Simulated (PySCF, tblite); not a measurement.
# C3H4N2: changes of charge

Wanted: changes of charge for C3H4N2 (`c1c[nH]cn1`).

Computed with tblite 0.8.0 and PySCF 2.14.0 and routines of our own; the level stands in each step. Atoms count from 0.

## Step 1: The system as given

9 atoms, charge 0, multiplicity 1; geometry from: start built from the parent or by distance geometry.

## Step 2: Relaxing the molecule with GFN2-xTB

The job: settings as JSON, then the geometry in Å.

```
{"job": {"kind": "relax", "xc": "GFN2-xTB", "basis": "xTB"}, "charge": 0, "multiplicity": 1}
C     -0.801600    -0.955100     0.074200
C     -0.886400     0.411400    -0.216000
N      0.410800     0.865900    -0.116800
C      1.221100    -0.149200     0.170800
N      0.481300    -1.285200     0.325600
H     -1.689900    -1.632600     0.092200
H     -1.754500     0.998500    -0.434100
H      0.727900     1.881300    -0.268600
H      2.318500    -0.123100     0.322400
```

On the command line:

```bash
OMP_NUM_THREADS=1 python redox_run.py task.json out
```

The driver reads the jobs from task.json and runs them one after another.

Log:

```text
step      E/eV     max force
  0    -388.73851    2.788
  1    -388.94687    1.339
  2    -388.99979    0.720
  3    -389.04418    0.491
  4    -389.04813    0.255
  5    -389.05096    0.193
  6    -389.05485    0.164
  7    -389.05668    0.151
  8    -389.05855    0.122
  9    -389.05908    0.057
 10    -389.05919    0.030
 11    -389.05921    0.016
 12    -389.05924    0.013
 13    -389.05925    0.012
 14    -389.05926    0.011
 15    -389.05927    0.008
```

The steps of the relaxation:

```csv
step,energy from step 0 (eV),largest force (eV/Å)
0,0.0000,2.7876
1,-0.2084,1.3391
2,-0.2613,0.7202
3,-0.3057,0.4914
4,-0.3096,0.2550
5,-0.3124,0.1927
6,-0.3163,0.1644
7,-0.3182,0.1509
8,-0.3200,0.1215
9,-0.3206,0.0570
10,-0.3207,0.0304
11,-0.3207,0.0165
12,-0.3207,0.0132
13,-0.3207,0.0122
14,-0.3207,0.0106
15,-0.3208,0.0078
```

Close pairs (by a distance rule), those that changed most:

```csv
bond,before (Å),after (Å),change (Å)
N2–H7,1.075,1.007,-0.068
C3–N4,1.364,1.301,-0.063
C0–H5,1.117,1.071,-0.046
C3–H8,1.108,1.071,-0.037
C0–C1,1.400,1.364,-0.035
N2–C3,1.330,1.355,+0.025
C1–N2,1.378,1.367,-0.011
C0–N4,1.348,1.359,+0.010
```

The next job starts from the end point, and lists it.

## Step 3: Harmonic vibrations with GFN2-xTB

The job: settings as JSON, then the geometry in Å.

```
{"job": {"kind": "ir", "xc": "GFN2-xTB", "basis": "xTB"}, "charge": 0, "multiplicity": 1}
C     -0.804870    -0.922914     0.068951
C     -0.880625     0.411847    -0.203579
N      0.402115     0.877090    -0.124748
C      1.181750    -0.186282     0.187404
N      0.484400    -1.278036     0.309309
H     -1.591694    -1.648661     0.107911
H     -1.707386     1.049179    -0.439729
H      0.699931     1.827856    -0.269716
H      2.243502    -0.118091     0.313838
```

Log:

```text
mode    cm-1     km/mol
  1     573.6     25.83
  2     622.9     63.36
  3     650.9      0.00
  4     762.1      3.85
  5     800.1      6.91
  6     838.2      3.50
  7     874.0      7.19
  8     888.4      3.34
  9    1061.4     19.25
 10    1074.7     14.56
 11    1111.6      1.95
 12    1168.4      4.54
 13    1216.2     12.42
 14    1345.2     20.90
 15    1381.8      1.52
 16    1450.3     67.99
 17    1527.4     36.60
 18    3172.1     10.67
 19    3172.5     16.93
 20    3185.7     24.83
 21    3465.5      4.48
ZPE 181.493  H(298)-E 193.909  G(298)-E 112.553 kJ/mol  S 272.87 J/(mol K)
```

Which atoms move in the most intense modes:

```csv
cm⁻¹,km/mol,atoms
574,25.8,"N2 44 %, C1 21 %, C3 11 %"
623,63.4,"H7 65 %, C0 14 %, C1 10 %"
1061,19.2,"H6 47 %, H8 25 %"
1345,20.9,"N4 25 %, C0 22 %, C3 21 %, N2 15 %"
1450,68.0,"C3 30 %, C1 29 %, C0 15 %, N4 12 %"
1527,36.6,"C0 26 %, C3 24 %, N4 23 %, C1 19 %"
3172,16.9,H8 77 %
3186,24.8,"H6 51 %, H5 40 %"
```

## Step 4: Optimising the geometry at PBE0-D3(BJ)/ma-def2-SVP

Settings changed since step 3:

```diff
@@ -1,2 +1,2 @@
-{"job": {"kind": "ir", "xc": "GFN2-xTB", "basis": "xTB"}, "charge": 0, "multiplicity": 1}
+{"job": {"xc": "PBE0", "basis": "ma-def2-SVP", "d3": "d3bj", "grid": 1, "kind": "geom"}, "charge": 0, "multiplicity": 1}
 C     -0.804870    -0.922914     0.068951
```

Log:

```text
step   0  E = -225.80924116  max force = 0.013840
step   1  E = -225.81040779  max force = 0.001849
step   2  E = -225.81041535  max force = 0.000114
optimisation converged
```

Wall time 6.4 s (1 thread of Intel Xeon 6975P-C, shared host).

The steps of the relaxation:

```csv
step,energy from step 0 (eV),largest force component (eV/Å)
0,0.0000,0.7117
1,-0.0317,0.0951
2,-0.0320,0.0059
```

Close pairs (by a distance rule), those that changed most:

```csv
bond,before (Å),after (Å),change (Å)
C3–H8,1.071,1.090,+0.019
C0–H5,1.071,1.089,+0.018
C1–H6,1.070,1.087,+0.017
C0–C1,1.364,1.375,+0.010
C0–N4,1.359,1.368,+0.009
C3–N4,1.301,1.310,+0.008
N2–C3,1.355,1.361,+0.006
C1–N2,1.367,1.372,+0.005
```

The end geometry stands in the next job.

```csv
at the end point,value
point group (found at 0.08 Å tolerance),Cs
"rotational constants (GHz, main isotopes)","9.795, 9.437, 4.806"
dipole moment (D),3.92
```

## Step 5: Harmonic vibrations (C₃H₄N₂): PBE0-D3(BJ)/ma-def2-SVP

The job: settings as JSON, then the geometry in Å.

```
{"job": {"xc": "PBE0", "basis": "ma-def2-SVP", "d3": "d3bj", "grid": 2, "kind": "hessian"}, "charge": 0, "multiplicity": 1}
C     -0.804527    -0.931040     0.076473
C     -0.889288     0.411159    -0.208102
N      0.400595     0.872921    -0.130094
C      1.192429    -0.186171     0.191482
N      0.493560    -1.285931     0.322686
H     -1.615049    -1.657327     0.115545
H     -1.728485     1.057685    -0.451651
H      0.705516     1.824744    -0.283186
H      2.271288    -0.093865     0.316586
```

Log:

```text
coarse grid: 7864 points
cycle   1  E = -225.7460292988  dE =  9.316e-01  |g| = 3.655e-01  |ddm| = 3.595e+00
cycle   2  E = -225.6778396535  dE =  6.819e-02  |g| = 6.574e-01  |ddm| = 1.771e+00
cycle   3  E = -225.7841948995  dE = -1.064e-01  |g| = 6.962e-02  |ddm| = 1.166e+00
cycle   4  E = -225.7850700496  dE = -8.752e-04  |g| = 3.251e-02  |ddm| = 9.359e-02
cycle   5  E = -225.7853048812  dE = -2.348e-04  |g| = 9.128e-03  |ddm| = 4.563e-02
cycle   6  E = -225.7853229001  dE = -1.802e-05  |g| = 3.495e-03  |ddm| = 1.421e-02
cycle   7  E = -225.7853258989  dE = -2.999e-06  |g| = 3.603e-04  |ddm| = 4.232e-03
final grid: 77096 points
cycle   8  E = -225.8104204924  dE = -1.719e-05  |g| = 6.092e-03  |ddm| = 2.776e-02
cycle   9  E = -225.8104165727  dE =  3.920e-06  |g| = 7.565e-03  |ddm| = 1.453e-02
cycle  10  E = -225.8104298128  dE = -1.324e-05  |g| = 8.846e-04  |ddm| = 8.185e-03
cycle  11  E = -225.8104299832  dE = -1.704e-07  |g| = 2.643e-04  |ddm| = 1.220e-03
cycle  12  E = -225.8104299961  dE = -1.290e-08  |g| = 1.117e-04  |ddm| = 4.196e-04
cycle  13  E = -225.8104299988  dE = -2.706e-09  |g| = 1.857e-05  |ddm| = 1.191e-04
cycle  14  E = -225.8104299989  dE = -8.254e-11  |g| = 5.429e-06  |ddm| = 2.805e-05
converged SCF energy = -225.8104299989

mode    cm-1
  1     574.4
  2     649.4
  3     687.2
  4     742.5
  5     826.2
  6     881.3
  7     909.8
  8     947.6
  9    1082.5
 10    1105.2
 11    1150.5
 12    1213.6
 13    1283.1
 14    1410.8
 15    1468.9
 16    1534.9
 17    1588.6
 18    3266.7
 19    3269.1
 20    3300.2
 21    3697.9
ZPE 188.952  H(298)-E 201.152  G(298)-E 120.034 kJ/mol  S 272.07 J/(mol K)
```

Run time: 84 s. Hardware: 1 thread of Intel Xeon 6975P-C, shared host; peak memory 1.6 GiB.

Zero-point energy 188.95 kJ/mol (xTB gave 181.49).

## Step 6: Single point (C₃H₄N₂): wB97X-D3(BJ)/ma-def2-TZVP

Geometry: PBE0-D3(BJ)/ma-def2-SVP.

Settings changed since step 5:

```diff
@@ -1,2 +1,2 @@
-{"job": {"xc": "PBE0", "basis": "ma-def2-SVP", "d3": "d3bj", "grid": 2, "kind": "hessian"}, "charge": 0, "multiplicity": 1}
+{"job": {"kind": "sp", "xc": "wB97X", "basis": "ma-def2-TZVP", "d3": "d3bj", "grid": 2}, "charge": 0, "multiplicity": 1}
 C     -0.804527    -0.931040     0.076473
```

Log:

```text
coarse grid: 7864 points
cycle   1  E = -226.3570659503  dE =  1.200e+00  |g| = 4.208e-01  |ddm| = 2.372e+00
cycle   2  E = -226.3593363045  dE = -2.270e-03  |g| = 4.800e-01  |ddm| = 8.349e-01
cycle   3  E = -226.4068210569  dE = -4.748e-02  |g| = 4.628e-02  |ddm| = 3.759e-01
cycle   4  E = -226.4073475550  dE = -5.265e-04  |g| = 1.965e-02  |ddm| = 6.498e-02
cycle   5  E = -226.4074337895  dE = -8.623e-05  |g| = 8.513e-03  |ddm| = 2.379e-02
cycle   6  E = -226.4074519396  dE = -1.815e-05  |g| = 1.354e-03  |ddm| = 1.022e-02
cycle   7  E = -226.4074530597  dE = -1.120e-06  |g| = 5.003e-04  |ddm| = 5.294e-03
final grid: 77096 points
cycle   8  E = -226.3902421961  dE = -3.694e-05  |g| = 2.236e-03  |ddm| = 4.824e-02
cycle   9  E = -226.3902430208  dE = -8.247e-07  |g| = 1.495e-03  |ddm| = 4.239e-03
cycle  10  E = -226.3902434542  dE = -4.334e-07  |g| = 2.698e-04  |ddm| = 9.732e-04
cycle  11  E = -226.3902434767  dE = -2.249e-08  |g| = 1.375e-04  |ddm| = 3.880e-04
cycle  12  E = -226.3902434809  dE = -4.184e-09  |g| = 2.699e-05  |ddm| = 1.105e-04
converged SCF energy = -226.3902434809
```

It took 5.3 s on 1 thread of Intel Xeon 6975P-C, shared host; peak memory 0.67 GiB.

## Step 7: Single point (C₃H₄N₂+ (doublet)): wB97X-D3(BJ)/ma-def2-TZVP

Geometry: PBE0-D3(BJ)/ma-def2-SVP, that of another charge or spin state.

Settings changed since step 6:

```diff
@@ -1,2 +1,2 @@
-{"job": {"kind": "sp", "xc": "wB97X", "basis": "ma-def2-TZVP", "d3": "d3bj", "grid": 2}, "charge": 0, "multiplicity": 1}
+{"job": {"kind": "sp", "xc": "wB97X", "basis": "ma-def2-TZVP", "d3": "d3bj", "grid": 2}, "charge": 1, "multiplicity": 2}
 C     -0.804527    -0.931040     0.076473
```

Log:

```text
final grid: 77096 points
cycle   1  E = -226.0478199552  dE = -2.717e-02  |g| = 1.740e-01  |ddm| = 3.244e-01
cycle   2  E = -226.0543814177  dE = -6.561e-03  |g| = 1.266e-01  |ddm| = 1.815e-01
cycle   3  E = -226.0612387791  dE = -6.857e-03  |g| = 2.100e-02  |ddm| = 8.136e-02
cycle   4  E = -226.0614655169  dE = -2.267e-04  |g| = 6.107e-03  |ddm| = 1.487e-02
cycle   5  E = -226.0615351280  dE = -6.961e-05  |g| = 2.820e-03  |ddm| = 1.133e-02
cycle   6  E = -226.0615519094  dE = -1.678e-05  |g| = 1.712e-03  |ddm| = 4.904e-03
cycle   7  E = -226.0615564050  dE = -4.496e-06  |g| = 5.871e-04  |ddm| = 2.627e-03
cycle   8  E = -226.0615571671  dE = -7.621e-07  |g| = 1.958e-04  |ddm| = 1.519e-03
cycle   9  E = -226.0615572527  dE = -8.561e-08  |g| = 1.079e-04  |ddm| = 3.765e-04
cycle  10  E = -226.0615572808  dE = -2.805e-08  |g| = 7.002e-05  |ddm| = 1.631e-04
cycle  11  E = -226.0615573069  dE = -2.614e-08  |g| = 4.029e-05  |ddm| = 2.186e-04
cycle  12  E = -226.0615573203  dE = -1.339e-08  |g| = 3.029e-05  |ddm| = 1.629e-04
cycle  13  E = -226.0615573267  dE = -6.370e-09  |g| = 1.353e-05  |ddm| = 1.321e-04
converged SCF energy = -226.0615573267
```

Wall time 12 s (1 thread of Intel Xeon 6975P-C, shared host); peak memory 0.76 GiB.

## Step 8: Relaxing the molecule with GFN2-xTB

This step treats C3H4N2+ (doublet), labelled `[CH]1C=[NH+]C=N1` (the label fixes atoms and charge, not where charge and spin sit).

The job: settings as JSON, then the geometry in Å.

```
{"job": {"kind": "relax", "xc": "GFN2-xTB", "basis": "xTB"}, "charge": 1, "multiplicity": 2}
C     -0.788300    -0.937200     0.071200
C     -0.900000     0.419800    -0.231100
N      0.418000     0.865300    -0.126900
C      1.189900    -0.171500     0.170900
N      0.490300    -1.289800     0.334000
H     -1.626000    -1.659100     0.106800
H     -1.728100     1.063500    -0.462700
H      0.717000     1.833800    -0.278200
H      2.280300    -0.100700     0.315400
```

Log:

```text
step      E/eV     max force
  0    -374.86382    2.348
  1    -375.02026    0.900
  2    -375.03269    0.393
  3    -375.03982    0.201
  4    -375.04325    0.146
  5    -375.04466    0.119
  6    -375.04654    0.141
  7    -375.04931    0.177
  8    -375.05161    0.219
  9    -375.05371    0.186
 10    -375.05546    0.090
 11    -375.05600    0.072
 12    -375.05648    0.052
 13    -375.05669    0.051
 14    -375.05701    0.054
 15    -375.05721    0.043
 16    -375.05730    0.027
 17    -375.05734    0.021
 18    -375.05738    0.020
 19    -375.05743    0.024
 20    -375.05748    0.025
 21    -375.05751    0.024
 22    -375.05754    0.019
 23    -375.05756    0.013
 24    -375.05756    0.005
```

Along the way:

```csv
step,energy from step 0 (eV),largest force (eV/Å)
0,0.0000,2.3476
1,-0.1564,0.9004
2,-0.1689,0.3927
3,-0.1760,0.2014
4,-0.1794,0.1463
5,-0.1808,0.1190
6,-0.1827,0.1409
7,-0.1855,0.1773
8,-0.1878,0.2187
9,-0.1899,0.1856
10,-0.1916,0.0905
11,-0.1922,0.0721
12,-0.1927,0.0522
13,-0.1929,0.0508
14,-0.1932,0.0542
15,-0.1934,0.0432
16,-0.1935,0.0275
17,-0.1935,0.0211
18,-0.1936,0.0198
19,-0.1936,0.0236
20,-0.1937,0.0253
21,-0.1937,0.0239
22,-0.1937,0.0193
23,-0.1937,0.0125
24,-0.1937,0.0054
```

Distances of close pairs at the start and the end, largest changes first:

```csv
bond,before (Å),after (Å),change (Å)
C1–N2,1.395,1.344,-0.051
C0–N4,1.352,1.318,-0.034
N2–C3,1.326,1.361,+0.034
C0–H5,1.106,1.076,-0.030
C0–C1,1.395,1.420,+0.026
C3–H8,1.102,1.077,-0.026
C3–N4,1.329,1.315,-0.014
N2–H7,1.025,1.016,-0.009
```

The final coordinates are the input of the step that follows.

## Step 9: Harmonic vibrations with GFN2-xTB

The job: settings as JSON, then the geometry in Å.

```
{"job": {"kind": "ir", "xc": "GFN2-xTB", "basis": "xTB"}, "charge": 1, "multiplicity": 2}
C     -0.796559    -0.962083     0.035728
C     -0.850707     0.421930    -0.279139
N      0.396002     0.890292    -0.099473
C      1.198241    -0.169498     0.191183
N      0.457255    -1.247380     0.324556
H     -1.609846    -1.656880     0.153126
H     -1.713816     1.039780    -0.456949
H      0.703155     1.844593    -0.263096
H      2.269436    -0.136592     0.293444
```

Log:

```text
mode    cm-1     km/mol
  1     491.3      1.57
  2     528.9     16.54
  3     699.9     97.41
  4     742.0    126.30
  5     787.4     76.26
  6     807.1      3.81
  7     824.3      0.28
  8     868.7      6.74
  9     998.3     11.12
 10    1029.6     29.90
 11    1054.9     26.53
 12    1122.3     11.24
 13    1220.4      0.77
 14    1281.9     37.81
 15    1331.2     17.80
 16    1378.9     29.78
 17    1427.8     43.43
 18    3120.4     69.22
 19    3124.3    113.43
 20    3135.6     23.13
 21    3361.7    154.28
ZPE 175.473  H(298)-E 188.301  G(298)-E 104.618 kJ/mol  S 280.68 J/(mol K)
```

Which atoms move in the most intense modes:

```csv
cm⁻¹,km/mol,atoms
700,97.4,"H6 33 %, H5 27 %, C1 14 %, N4 11 %"
742,126.3,"H7 85 %, N2 12 %"
787,76.3,"N4 28 %, C0 16 %, C3 12 %, H6 11 %"
1282,37.8,"N2 22 %, C1 20 %, C3 19 %, N4 16 %"
1428,43.4,"C3 29 %, C0 23 %, N4 21 %"
3120,69.2,"H5 49 %, H6 43 %"
3124,113.4,H8 79 %
3362,154.3,H7 93 %
```

## Step 10: Optimising the geometry at PBE0-D3(BJ)/ma-def2-SVP

This step treats C3H4N2+ (doublet), labelled `[CH]1C=[NH+]C=N1` (the label fixes atoms and charge, not where charge and spin sit).

Settings changed since step 9:

```diff
@@ -1,2 +1,2 @@
-{"job": {"kind": "ir", "xc": "GFN2-xTB", "basis": "xTB"}, "charge": 1, "multiplicity": 2}
+{"job": {"xc": "PBE0", "basis": "ma-def2-SVP", "d3": "d3bj", "grid": 1, "kind": "geom"}, "charge": 1, "multiplicity": 2}
 C     -0.796559    -0.962083     0.035728
```

Log:

```text
step   0  E = -225.48118910  max force = 0.041063
step   1  E = -225.48566351  max force = 0.016021
step   2  E = -225.48690678  max force = 0.002441
step   3  E = -225.48697283  max force = 0.001238
step   4  E = -225.48697951  max force = 0.000208
optimisation converged
```

Wall time 18 s (1 thread of Intel Xeon 6975P-C, shared host).

Step by step:

```csv
step,energy from step 0 (eV),largest force component (eV/Å)
0,0.0000,2.1115
1,-0.1218,0.8238
2,-0.1556,0.1255
3,-0.1574,0.0637
4,-0.1576,0.0107
```

Close pairs (by a distance rule), those that changed most:

```csv
bond,before (Å),after (Å),change (Å)
C0–C1,1.420,1.459,+0.039
N2–C3,1.361,1.383,+0.022
C0–H5,1.076,1.093,+0.017
C3–H8,1.077,1.093,+0.017
C3–N4,1.315,1.331,+0.016
C1–H6,1.076,1.092,+0.016
C1–N2,1.344,1.331,-0.013
N2–H7,1.016,1.020,+0.005
```

The next job starts from the end point, and lists it.

```csv
at the end point,value
point group (found at 0.08 Å tolerance),Cs
"rotational constants (GHz, main isotopes)","10.102, 8.953, 4.746"
⟨S²⟩,0.769
```

## Step 11: Harmonic vibrations (C3H4N2+ (doublet), [CH]1C=[NH+]C=N1): PBE0-D3(BJ)/ma-def2-SVP

The job: settings as JSON, then the geometry in Å.

```
{"job": {"xc": "PBE0", "basis": "ma-def2-SVP", "d3": "d3bj", "grid": 2, "kind": "hessian"}, "charge": 1, "multiplicity": 2}
C     -0.794416    -0.932550     0.264993
C     -0.862936     0.483129    -0.082723
N      0.404861     0.850165    -0.256582
C      1.194316    -0.262423    -0.031724
N      0.463608    -1.330466     0.280785
H     -1.639382    -1.590283     0.484733
H     -1.715660     1.156240    -0.195544
H      0.737444     1.781364    -0.508775
H      2.284441    -0.235776    -0.109963
```

Log:

```text
coarse grid: 7864 points
cycle   1  E = -225.4106960615  dE =  1.221e+00  |g| = 2.934e-01  |ddm| = 2.488e+00
cycle   2  E = -225.3621975233  dE =  4.850e-02  |g| = 4.628e-01  |ddm| = 1.246e+00
cycle   3  E = -225.4599536498  dE = -9.776e-02  |g| = 5.942e-02  |ddm| = 7.228e-01
cycle   4  E = -225.4614983632  dE = -1.545e-03  |g| = 2.556e-02  |ddm| = 8.060e-02
cycle   5  E = -225.4618813339  dE = -3.830e-04  |g| = 1.041e-02  |ddm| = 3.632e-02
cycle   6  E = -225.4619593379  dE = -7.800e-05  |g| = 4.813e-03  |ddm| = 1.346e-02
cycle   7  E = -225.4619895819  dE = -3.024e-05  |g| = 2.317e-03  |ddm| = 1.149e-02
cycle   8  E = -225.4619945246  dE = -4.943e-06  |g| = 1.365e-03  |ddm| = 5.454e-03
final grid: 77096 points
cycle   9  E = -225.4869796463  dE = -1.817e-05  |g| = 4.059e-03  |ddm| = 1.713e-02
cycle  10  E = -225.4869713850  dE =  8.261e-06  |g| = 5.874e-03  |ddm| = 1.101e-02
cycle  11  E = -225.4869877880  dE = -1.640e-05  |g| = 8.107e-04  |ddm| = 6.812e-03
cycle  12  E = -225.4869881318  dE = -3.438e-07  |g| = 1.171e-04  |ddm| = 9.876e-04
cycle  13  E = -225.4869881438  dE = -1.195e-08  |g| = 7.115e-05  |ddm| = 2.159e-04
cycle  14  E = -225.4869881483  dE = -4.528e-09  |g| = 3.445e-05  |ddm| = 1.110e-04
cycle  15  E = -225.4869881512  dE = -2.854e-09  |g| = 2.032e-05  |ddm| = 1.082e-04
cycle  16  E = -225.4869881519  dE = -7.417e-10  |g| = 1.399e-05  |ddm| = 6.188e-05
cycle  17  E = -225.4869881522  dE = -2.980e-10  |g| = 2.111e-06  |ddm| = 4.555e-05
cycle  18  E = -225.4869881522  dE = -1.211e-11  |g| = 6.302e-07  |ddm| = 9.073e-06
converged SCF energy = -225.4869881522

mode    cm-1
  1     492.8
  2     539.1
  3     718.0
  4     792.6
  5     852.3
  6     872.9
  7     902.6
  8     925.1
  9     993.9
 10    1065.1
 11    1129.8
 12    1244.5
 13    1283.9
 14    1291.5
 15    1459.1
 16    1477.9
 17    1568.6
 18    3258.1
 19    3266.3
 20    3274.0
 21    3599.1
ZPE 185.466  H(298)-E 197.955  G(298)-E 114.640 kJ/mol  S 279.44 J/(mol K)
```

It took 2.8 min on 1 thread of Intel Xeon 6975P-C, shared host; peak memory 1.9 GiB.

Zero-point energy 185.47 kJ/mol (xTB gave 175.47).

## Step 12: Single point (C3H4N2): wB97X-D3(BJ)/ma-def2-TZVP

Geometry: PBE0-D3(BJ)/ma-def2-SVP, that of another charge or spin state.

Settings changed since step 11:

```diff
@@ -1,2 +1,2 @@
-{"job": {"xc": "PBE0", "basis": "ma-def2-SVP", "d3": "d3bj", "grid": 2, "kind": "hessian"}, "charge": 1, "multiplicity": 2}
+{"job": {"kind": "sp", "xc": "wB97X", "basis": "ma-def2-TZVP", "d3": "d3bj", "grid": 2}, "charge": 0, "multiplicity": 1}
 C     -0.794416    -0.932550     0.264993
```

Log:

```text
coarse grid: 7864 points
cycle   1  E = -226.3473558993  dE =  1.149e+00  |g| = 4.146e-01  |ddm| = 2.363e+00
cycle   2  E = -226.3501038422  dE = -2.748e-03  |g| = 4.723e-01  |ddm| = 8.057e-01
cycle   3  E = -226.3964232280  dE = -4.632e-02  |g| = 4.555e-02  |ddm| = 3.652e-01
cycle   4  E = -226.3969566008  dE = -5.334e-04  |g| = 1.884e-02  |ddm| = 6.393e-02
cycle   5  E = -226.3970398092  dE = -8.321e-05  |g| = 9.025e-03  |ddm| = 2.358e-02
cycle   6  E = -226.3970603061  dE = -2.050e-05  |g| = 1.386e-03  |ddm| = 9.827e-03
cycle   7  E = -226.3970616492  dE = -1.343e-06  |g| = 5.926e-04  |ddm| = 5.442e-03
final grid: 77096 points
cycle   8  E = -226.3799114305  dE = -3.714e-05  |g| = 2.376e-03  |ddm| = 4.943e-02
cycle   9  E = -226.3799122392  dE = -8.088e-07  |g| = 1.746e-03  |ddm| = 4.535e-03
cycle  10  E = -226.3799128301  dE = -5.909e-07  |g| = 2.698e-04  |ddm| = 1.136e-03
cycle  11  E = -226.3799128518  dE = -2.171e-08  |g| = 1.421e-04  |ddm| = 4.180e-04
cycle  12  E = -226.3799128564  dE = -4.634e-09  |g| = 2.219e-05  |ddm| = 1.117e-04
converged SCF energy = -226.3799128564
```

It took 5.2 s on 1 thread of Intel Xeon 6975P-C, shared host; peak memory 0.66 GiB.

## Step 13: Single point (C₃H₄N₂+ (doublet), [CH]1C=[NH+]C=N1): wB97X-D3(BJ)/ma-def2-TZVP

Geometry: PBE0-D3(BJ)/ma-def2-SVP.

Settings changed since step 12:

```diff
@@ -1,2 +1,2 @@
-{"job": {"kind": "sp", "xc": "wB97X", "basis": "ma-def2-TZVP", "d3": "d3bj", "grid": 2}, "charge": 0, "multiplicity": 1}
+{"job": {"kind": "sp", "xc": "wB97X", "basis": "ma-def2-TZVP", "d3": "d3bj", "grid": 2}, "charge": 1, "multiplicity": 2}
 C     -0.794416    -0.932550     0.264993
```

Log:

```text
final grid: 77096 points
cycle   1  E = -226.0563714203  dE = -2.671e-02  |g| = 1.674e-01  |ddm| = 3.168e-01
cycle   2  E = -226.0629381461  dE = -6.567e-03  |g| = 1.181e-01  |ddm| = 1.696e-01
cycle   3  E = -226.0688201528  dE = -5.882e-03  |g| = 1.952e-02  |ddm| = 7.502e-02
cycle   4  E = -226.0690262554  dE = -2.061e-04  |g| = 6.675e-03  |ddm| = 1.409e-02
cycle   5  E = -226.0691169408  dE = -9.069e-05  |g| = 2.990e-03  |ddm| = 1.235e-02
cycle   6  E = -226.0691381081  dE = -2.117e-05  |g| = 1.735e-03  |ddm| = 5.837e-03
cycle   7  E = -226.0691422051  dE = -4.097e-06  |g| = 5.522e-04  |ddm| = 2.616e-03
cycle   8  E = -226.0691428047  dE = -5.996e-07  |g| = 1.654e-04  |ddm| = 1.413e-03
cycle   9  E = -226.0691428496  dE = -4.493e-08  |g| = 8.429e-05  |ddm| = 2.909e-04
cycle  10  E = -226.0691428599  dE = -1.035e-08  |g| = 3.512e-05  |ddm| = 1.308e-04
cycle  11  E = -226.0691428629  dE = -2.993e-09  |g| = 1.280e-05  |ddm| = 9.826e-05
converged SCF energy = -226.0691428629
```

Run time: 11 s. Hardware: 1 thread of Intel Xeon 6975P-C, shared host; peak memory 0.75 GiB.

[end of part 1 of 3]
